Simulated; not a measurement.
# BO (sextet): trial inputs and their diagnosis

2 inputs are run for BO (sextet) as typed; the log has to tell whether the result can be used and what must change.

The runs use an electronic-structure code, Gaussian basis; the settings change from run to run.

16 further runs of the same task are left out: 2 for a known fault of the program, 4 that didn't finish, 10 set aside as unsound or not needed.

## (1) What is computed

The geometry is a PBE0/def2-TZVP stationary point (not a proven minimum) of the parent state, kept for this charge and spin.

2 atoms, charge 0, spin multiplicity 6.

Atoms are counted from 1 here; the program's logs count them from 0.

Bond lengths: B1–O2 1.403 Å.

## (2) Attempt 1

The input, in.yaml:

```yaml
crystal:
  periodic: [false, false, false]
  atoms:
    - {symbol: B, position_ang: [0.000000, 0.000000, 0.000000]}
    - {symbol: O, position_ang: [0.000000, 0.000000, 1.403204]}
basis:
  gaussian: {orbitals: "6-31G*", point_charges: [{charge: -0.50, position_ang: [2.718, 0.396, -0.100]}]}
magnetization: {spin_polarized: false, initial_magnetization: 5}
correlation: {method: fic_mrcisd_q, electrons: valence, active_space: {window: {electrons: 7, orbitals: 7}, places: [1, 2]}}
accuracy: high
```

Launch:

```bash
dft run in.yaml --threads 1 --pin off --events-out ev --progress --plain --max-ram 2393MiB
```

Log:

```text
Error: invalid value for `correlation.active_space`: name one of window, places and ras
```

Wall time 0.03 s (1 thread of Arm Neoverse V1, shared host).

Diagnosis: The run was refused. The active space is defined twice. To mend it, keep one definition.

## (3) Attempt 2

The input, in.yaml:

```yaml
crystal:
  periodic: [false, false, false]
  atoms:
    - {symbol: B, position_ang: [0.000000, 0.000000, 0.000000]}
    - {symbol: O, position_ang: [0.000000, 0.000000, 1.403204]}
basis:
  gaussian: {orbitals: cc-pVTZ}
magnetization: {spin_polarized: false, initial_magnetization: 5}
correlation: {active_space: {ras: {orbitals: [2, 5, 51], electrons: 9, max_holes: 2, max_particles: 2}, fixed_orbitals: true}}
scf: {lower_state_search: light}
symmetry: c1
output: {forces: true}
```

Launched as before.

Log:

```text
Error: YAML parse error: error: line 11 column 1: unknown field `symmetry`, expected one of crystal, accuracy, basis, kpoints, hamiltonian, magnetization, projection, total_charge, correlation, batch, efield, external_charges, scf, relax, neb, saddle, md, ramp, phonons, dielectric, real_time, elastic, magnetic_configurations, gw, evaluate, workflow, output, checkpoint, execution
  --> <input>:11:1
   |
 9 | correlation: {active_space: {ras: {orbitals: [2, 5, 51], electron…
10 | scf: {lower_state_search: light}
11 | symmetry: c1
   | ^ unknown field `symmetry`, expected one of crystal, accuracy, basis, kpoints, hamiltonian, magnetization, projection, total_charge, correlation, batch, efield, external_charges, scf, relax, neb, saddle, md, ramp, phonons, dielectric, real_time, elastic, magnetic_configurations, gw, evaluate, workflow, output, checkpoint, execution
12 | output: {forces: true}
   |
```

Wall time 0.03 s (1 thread of Arm Neoverse V1, shared host).

Diagnosis: The run was refused. The input holds a key that the program doesn't read here. Cure: remove it or spell it as the reference does.

## (4) Summary

| attempt | level | ended | cause | time |
| --- | --- | --- | --- | --- |
| 1 | MRCISD+Q(7,7)/6-31G* | refused | the active space is defined twice | 0.03 s |
| 2 | CISD/cc-pVTZ | refused | the input holds a key that the program doesn't read here | 0.03 s |

2 refused.
